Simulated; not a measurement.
in.yaml

```yaml
crystal:
  periodic: [false, false, false]
  atoms:
    - {symbol: In, position_ang: [0.000000, 0.000000, 0.000000]}
    - {symbol: H, position_ang: [0.000000, 0.000000, 1.500000]}
basis:
  gaussian: {orbitals: def2-SVP, point_charges: [{charge: 0.50, position_ang: [4.167, 0.898, -0.754]}]}
total_charge: -1
magnetization: {spin_polarized: false, initial_magnetization: 1}
correlation: {method: sc_nevpt2, electrons: outside_noble_gas, active_space: {window: {electrons: 3, orbitals: 3}, states: [{multiplicity: 2, weights: [1, 1]}], root: 2}}
accuracy: high
```

```sh
$ dft run in.yaml --threads 1 --pin off --events-out ev --progress --plain --max-ram 2393MiB
```

Question: What does the program do with this input?

Answer: Refused. The input was made wrong on purpose (root beyond the states), so the run isn't a sound calculation of what was asked.
```
Error: the active space averages no state 2, counted from zero
```

Timing: the calculation behind this (2 atoms in its input) lasted 0.03 s of wall time on one thread of Arm Neoverse V2. The host was shared, so the time is rough. The program was a development build.
